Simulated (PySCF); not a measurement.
Compound: 2-chlorothiophene, C4H3ClS.
Numbering: `[Cl:1][c:2]1[cH:3][cH:4][cH:5][s:6]1`

Cartesian coordinates in Å at the PBE0-D3(BJ)/def2-SVP level; atoms count from 1:
```xyz
9
C4H3ClS angstrom
Cl     2.733    0.624   -1.017
C      1.134    0.387   -0.458
C      0.593   -0.769    0.040
C     -0.771   -0.596    0.408
C     -1.227    0.675    0.182
S     -0.005    1.687   -0.482
H      1.157   -1.697    0.132
H     -1.392   -1.389    0.825
H     -2.221    1.078    0.370
```

NICS is the negative of the GIAO shielding at a point without a nucleus: at the ring centre (0) and 1 Å above and below it (1); zz is the component along the ring normal. Level: GIAO PBE0/pcSseg-1 (PySCF, non-relativistic, gas phase) on the PBE0-D3(BJ)/def2-SVP geometry, one conformer.

Ring bond lengths (Å), with Mayer bond orders in brackets: C2–C3 1.370 (1.49), C3–C4 1.423 (1.26), C4–C5 1.369 (1.59), C5–S6 1.720 (1.15), S6–C2 1.728 (1.13).

Task: What do the NICS probes read (ppm)?

Result: 
```csv
ring,type,NICS(0),"NICS(1), two faces","NICS(1)zz, two faces",rms pucker (Å),"centre to ring atoms, mean (Å)"
C2–C3–C4–C5–S6,5-membered ring with S; formal bonds all aromatic,-12.9,-10.8 / -10.8,-24.8 / -24.8,0.00,1.29
```

Task: What do they say, and how far can they be read as aromaticity?

Result: 
- C2–C3–C4–C5–S6: mean NICS(1)zz -24.8 ppm, shielded. The ring is flat and has no four-coordinate atom; by the NICS criterion it is aromatic.

Task: What does the geometric index give? HOMA takes Krygowski's 1993 parameters.

Result: 
- C2–C3–C4–C5–S6: HOMA 0.82; the largest term is that of C3–C4, α(R − Ropt)² = 0.32. The geometric and the magnetic index point the same way.

Task: At the second NICS(1) probe listed for ring C2–C3–C4–C5–S6, 1 Å off the ring, what do the in-plane components average?

Result: The isotropic value is a third of the trace: (3 × -10.8 − (-24.8))/2 = -3.8 ppm.

Cost: about 12 s of CPU time on one thread (grids of density and orbitals included); the machine was shared, so the figure is rough. This is the whole shielding run at PBE0/pcSseg-1, SCF included.
